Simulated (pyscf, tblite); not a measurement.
**Routes from H₃C–SiH₂–CH₃ (SMILES C[SiH2]C) + CH₃• (SMILES [CH3])**

Candidate steps break at most two bonds and form at most two. Each was searched with GFN2-xTB (tblite) first. PySCF, gas phase, ωB97X-D3(BJ)/def2-SVP geometries. Energies: ωB97M-D3(BJ)/def2-TZVP, kJ/mol, from the separated reactants, doublet surface; ΔG‡ with ideal gas, 1 atm, RRHO with modes under 100 cm⁻¹ raised to 100, one conformer, R ln 2 for chiral ones without a mode under 150 cm⁻¹.

| products | type | ΔE‡ | ΔE | ΔG‡ 298 K | ΔG‡ 900 K | ν‡ (cm⁻¹) |
|---|---|---|---|---|---|---|
| H₃C–SiH•–CH₃ + CH₄ | hydrogen abstraction | 37.7 | -57.4 | 70.8 | 138.4 | 1076i |
| H₃C–CH₃ + H₃C–SiH₂• | substitution at C | 177.0 | -10.8 | 219.4 | 291.9 | 1143i |

Candidates for which no direct saddle was found, with how the search ended (this doesn't prove that none exists):
- H₃C–Si•(CH₃)–CH₃ + H₂: search ended on a saddle between other species

Plain bond fissions and candidates not yet searched are not listed, and one of them may be faster. Each barrier is that of the saddle found; lower ones may exist.
